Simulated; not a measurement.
Compare A (`CCOCC#N`) with its isomer B (`C=C(C=N)OC`).

Program: an electronic-structure code. Geometries: PBE0-D4/def2-TZVP. ΔE: electronic, gas phase. CBS: MP2 limit from def2 TZ/QZ plus the TZ coupled-cluster correction, frozen cores. Functionals use def2-TZVPP. B3LYP here is the variant with VWN-RPA as its local correlation; programs differ in this. Each species was taken in one conformer, which may not be the lowest.

(1) Which is lower in electronic energy at CCSD(T)/CBS, and by how much? (Best estimate.)

(2) Give E(B) − E(A) in kcal/mol with HF/def2-TZVPP, r2SCAN-D4, PBE-D4, B3LYP, PBE0-D4, MP2/def2-TZVPP, ωB97M-V. (Best estimate.)

Largest T1 diagnostic: 0.012.

## Answers

(1) Computed: A, by 14.9 kcal/mol.

(2) The program gave: HF/def2-TZVPP 17.8, r2SCAN-D4 11.8, PBE-D4 10.8, B3LYP 12.8, PBE0-D4 12.2, MP2/def2-TZVPP 18.7, ωB97M-V 14.8. None reverses the order clearly.

From PBE to PBE0 (25 % exact exchange), in def2-TZVPP and without D4, E(B) − E(A) moves by +1.3 kcal/mol. The D4 term adds −0.8 kcal/mol with B3LYP and −0.4 kcal/mol with PBE0; it sums over pairs of atoms, weighted by their polarisabilities, and B3LYP, whose exchange is more repulsive, gets the larger term.

Wall times of runs on species here (13 atoms): PBE-D4/def2-TZVPP single point (2 runs), 3.1 to 8 s each on 2 to 4 threads, plus one NVIDIA H100 GPU for one of the runs; PBE0-D4/def2-TZVP vibrational analysis, 3.8 min on 4 threads. They ran on AMD EPYC 7R13 or Arm Neoverse V1. The hosts and some GPUs were shared, so the times are rough. The program was a development build.
